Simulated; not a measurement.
Consider the ligand exchange at a B–C bond: `BC=S` + `[NH2][AlH2]` → `B[NH][AlH2]` + `C=S`.

Isolated molecules relaxed with PBE0-D4/def2-TZVP; ΔE leaves out vibrations. CBS: MP2 limit from def2 TZ/QZ plus the TZ coupled-cluster correction, frozen cores. This one scheme is used for every species. Functionals use def2-TZVPP. HSE06 is defined as in plane-wave codes. Close contacts that the SMILES don't draw, and that count in the energies: S···B 2.17 Å in `BC=S`.

Problem. Is it downhill or uphill in electronic energy at CCSD(T)/CBS, and by how much? (Estimate.)

Solution. The calculation gave: Downhill: ΔE = -98.6 kJ/mol.

Problem. What do these levels give: LDA (SPW92), revPBE-D4, r2SCANh-D4, HSE06-D4, BLYP, PBE0, LC-ωPBE, RPA@PBE/def2-TZVPP, MP2/def2-SVP, CCSD/def2-SVP, MP2/def2-TZVPP, MP2/def2-QZVPP? (Estimate.)

Solution. The program gave: LDA (SPW92) -67.7, revPBE-D4 -76.9, r2SCANh-D4 -84.6, HSE06-D4 -85.8, BLYP -93.0, PBE0 -86.3, LC-ωPBE -94.5, RPA@PBE/def2-TZVPP -105.3, MP2/def2-SVP -111.2, CCSD/def2-SVP -119.2, MP2/def2-TZVPP -97.5, MP2/def2-QZVPP -95.6 kJ/mol.

Problem. What do rigid-rotor, harmonic-oscillator terms from PBE0-D4/def2-TZVP frequencies (298.15 K, 1 bar) make of the CCSD(T)/CBS value? (Estimate.)

Solution. The calculation gave: ΔZPE = +2.2 kJ/mol, ΔH = -95.9 kJ/mol, ΔS = 1 J/(mol·K), ΔG = -96.3 kJ/mol.

Largest T1 diagnostic among the species: 0.021, so the coupled-cluster value is less sure than usual.

From PBE to PBE0 (25 % exact exchange), in def2-TZVPP and without D4, ΔE moves by −10.3 kJ/mol. At CCSD(T), def2-SVP lies −15.3 kJ/mol from the extrapolated value and def2-TZVPP −3.4 kJ/mol. In def2-TZVPP, CCSD(T) changes the Hartree–Fock value by +28.8 kJ/mol (the triples alone add +6.3 kJ/mol) and MP2 changes it by +33.3 kJ/mol.

Wall-clock times of runs on species here (4 to 8 atoms): CCSD(T)/def2-SVP single point (4 runs), 0.3 to 0.87 s each; PBE0-D4/def2-TZVPP single point (4 runs), 0.6 to 1.6 s each; PBE-D4/def2-TZVPP single point (4 runs), 0.7 to 1.7 s each; CCSD(T)/def2-TZVPP single point (4 runs), 1.8 to 15 s each; PBE0-D4/def2-TZVP relaxation (4 runs), 3.9 to 10 s each; CCSD(T)/def2-QZVPP single point (3 runs), 19 s to 3.9 min each. They ran on 2 threads of various Arm Neoverse and Intel Xeon processors (where recorded). Some hosts were shared, and the program was a development build.
